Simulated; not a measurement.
Chalcopyrite AgGaSe₂ was calculated with r²SCAN (PAW).

Settings: plane-wave cutoff 560 eV, 8×8×8 k mesh, Fermi–Dirac smearing 0.01 eV, no spin polarisation, scalar-relativistic PAW data made under PBE.

Computed points:

| V (Å³/atom) | E − E_lowest (meV/atom) |
|---|---|
| 23.880 | 7.69 |
| 24.377 | 1.85 |
| 24.875 | 0.00 |
| 25.372 | 1.73 |
| 25.869 | 6.63 |

What bulk modulus B0 and pressure derivative B′ does a third-order Birch–Murnaghan fit give?

V0 = 24.873 Å³/atom, B0 = 57.4 GPa, B′ = 4.7 (fit to the energies at full precision).

Shape and atoms are relaxed at each volume.

Note: the bulk modulus comes from volumes at which shape and atoms were relaxed.

Static lattice: no zero-point or thermal effects.

Cost on a shared machine: very roughly 80 core-minutes.
